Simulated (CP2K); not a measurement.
**C2H3FO (acetyl fluoride) at GFN1-xTB**

What is the energy change on altering one bond length of C2H3FO (acetyl fluoride) at GFN1-xTB? 

Program for the calculation: CP2K 2026.2.

3 further runs of the same task are left out: 3 set aside as unsound or not needed.

## Step 1: Starting point

The species is C2H3FO (7 atoms), meant as a singlet with charge 0. SMILES: `CC(=O)F`. Geometry: relaxed at PBE0-D4/def2-TZVP.

Bond lengths: C1–C2 1.488 Å, C2–O3 1.179 Å, C2–F4 1.351 Å, C1–H5 1.087 Å, C1–H6 1.092 Å, C1–H7 1.092 Å. Angles: C1–C2–O3 129.2°, C1–C2–F4 110.5°, O3–C2–F4 120.2°, C2–C1–H5 109.9°, C2–C1–H6 109.4°, C2–C1–H7 109.4°, H5–C1–H6 110.4°, H5–C1–H7 110.4°, H6–C1–H7 107.3°.

## Step 2: A single-point energy at GFN1-xTB

File molecule.xyz:

```xyz
7

C      0.485310     0.015050     0.443640
C     -0.694890    -0.034350    -0.460580
O     -1.835410    -0.165690    -0.191770
F     -0.310690     0.097630    -1.749400
H      0.165320    -0.091900     1.476660
H      1.180650    -0.783140     0.176830
H      1.009710     0.962410     0.304610
```

File mol.inp:

```
&GLOBAL
   PROJECT mol
   RUN_TYPE ENERGY
   PRINT_LEVEL MEDIUM
&END GLOBAL

&FORCE_EVAL
   METHOD Quickstep
   &DFT
      &QS
         METHOD XTB
         EPS_DEFAULT 1.0E-10
         &XTB
            GFN_TYPE TBLITE
            &TBLITE
               METHOD GFN1
            &END TBLITE
            CHECK_ATOMIC_CHARGES F
         &END XTB
      &END QS
      &POISSON
         PERIODIC NONE
         POISSON_SOLVER ANALYTIC
      &END POISSON
      &SCF
         SCF_GUESS ATOMIC
         EPS_SCF 1.0E-07
         MAX_SCF 150
         ADDED_MOS 2
         &DIAGONALIZATION
            ALGORITHM STANDARD
         &END DIAGONALIZATION
         &MIXING
            METHOD DIRECT_P_MIXING
            ALPHA 0.4
         &END MIXING
         &SMEAR ON
            METHOD FERMI_DIRAC
            ELECTRONIC_TEMPERATURE [K] 300
         &END SMEAR
      &END SCF
      &PRINT
         &MOMENTS
            PERIODIC F
            REFERENCE COM
            MAX_MOMENT 1
         &END MOMENTS
         &MO ON
            ENERGIES T
            OCCUPATION_NUMBERS T
            NDIGITS 6
            &EACH
               QS_SCF 0
            &END EACH
            ADD_LAST NUMERIC
         &END MO
         &HIRSHFELD OFF
         &END HIRSHFELD
      &END PRINT
   &END DFT
   &SUBSYS
      &CELL
         ABC 11 9.7 11.2
         PERIODIC NONE
      &END CELL
      &TOPOLOGY
         COORD_FILE_NAME molecule.xyz
         COORD_FILE_FORMAT XYZ
         &CENTER_COORDINATES
         &END CENTER_COORDINATES
      &END TOPOLOGY
   &END SUBSYS
&END FORCE_EVAL
```

On the command line:

```
OMP_NUM_THREADS=1 cp2k.psmp mol.inp > mol.out
```

What it wrote:

```text
CP2K| version string:                                       CP2K version 2026.2
[...]
 GLOBAL| Method name                                                        CP2K
[...]
 GLOBAL| Run type                                                         ENERGY
[...]
                             - Atoms:                                          7
[...]
                             - Spherical basis functions:                     22
[...]
 Number of electrons:                                                         24
[...]
  *** SCF run converged in    13 steps ***
[...]
  Fermi energy:                                                -0.32672891194144
[...]
 TB_DIPOLE| Moment [Debye]          2.91021867       0.16750467       1.60428082
 TB_DIPOLE| Derivative [a.u.]       0.00000000       0.00000000       0.00000000
[...]
 ENERGY| Total FORCE_EVAL ( QS ) energy [hartree]            -15.692753148444433
[...]
```

Run time: 0.32 s. Hardware: 1 thread of Arm Neoverse V1, shared host.

## Step 3: The distorted shape, same level

File molecule.xyz:

```xyz
7

C      0.276708     0.254507     0.523683
C     -0.903492     0.205107    -0.380537
O     -2.044012     0.073767    -0.111727
F     -0.519292     0.337087    -1.669357
H     -0.043282     0.147557     1.556703
H      1.180650    -0.783140     0.176830
H      0.801108     1.201867     0.384653
```

mol.inp: that of step 2 with these lines changed.

```diff
@@ -1,9 +1,3 @@
-&GLOBAL
-   PROJECT mol
-   RUN_TYPE ENERGY
-   PRINT_LEVEL MEDIUM
-&END GLOBAL
-
 &FORCE_EVAL
-   METHOD Quickstep
+   METHOD QUICKSTEP
    &DFT
@@ -20,2 +14,3 @@
       &END QS
+      # isolated system
       &POISSON
@@ -24,2 +19,3 @@
       &END POISSON
+      # SCF settings
       &SCF
@@ -62,3 +58,3 @@
       &CELL
-         ABC 11 9.7 11.2
+         ABC 11.2 10 11.2
          PERIODIC NONE
@@ -73 +69,7 @@
 &END FORCE_EVAL
+
+&GLOBAL
+   PROJECT_NAME mol
+   RUN_TYPE ENERGY
+   PRINT_LEVEL MEDIUM
+&END GLOBAL
```

On the command line:

```
OMP_NUM_THREADS=1 cp2k.psmp mol.inp > mol.out
```

What it wrote:

```text
CP2K| version string:                                       CP2K version 2026.2
[...]
 GLOBAL| Method name                                                        CP2K
[...]
 GLOBAL| Run type                                                         ENERGY
[...]
                             - Atoms:                                          7
[...]
                             - Spherical basis functions:                     22
[...]
 Number of electrons:                                                         24
[...]
  *** SCF run converged in    14 steps ***
[...]
  Fermi energy:                                                -0.33286365031966
[...]
 TB_DIPOLE| Moment [Debye]          2.94104120       0.11834762       1.59951552
 TB_DIPOLE| Derivative [a.u.]       0.00000000       0.00000000       0.00000000
[...]
 ENERGY| Total FORCE_EVAL ( QS ) energy [hartree]            -15.655711415444495
[...]
```

It took 0.28 s on 1 thread of Arm Neoverse V1, shared host.

## Step 4: Outcome

At GFN1-xTB:

| quantity | value |
| --- | --- |
| first shape: total energy | -15.69275 Eh |
| first shape: dipole moment (from atomic charges alone) | 3.33 D |
| first shape: HOMO energy | -13.78 eV |
| first shape: LUMO energy | -7.99 eV |
| first shape: HOMO–LUMO gap | 5.79 eV |
| first shape: dispersion energy | -3.56 kJ/mol |
| distorted shape: total energy | -15.65571 Eh |
| distorted shape: dipole moment (from atomic charges alone) | 3.35 D |
| distorted shape: HOMO energy | -13.77 eV |
| distorted shape: LUMO energy | -8.16 eV |
| distorted shape: HOMO–LUMO gap | 5.61 eV |
| distorted shape: dispersion energy | -3.77 kJ/mol |
| energy change with the C1–H6 bond stretched from 1.092 to 1.419 Å | 1.008 eV |

With the C1–H6 bond stretched from 1.092 to 1.419 Å the energy rises by 1.01 eV (97 kJ/mol). The first shape isn't relaxed at this level, so the change isn't measured from a minimum. The dipole (first shape) comes from point charges on the atoms alone, without atomic dipoles, so it is partial. The dipole (distorted shape) comes from point charges on the atoms alone, without atomic dipoles, so it is partial.
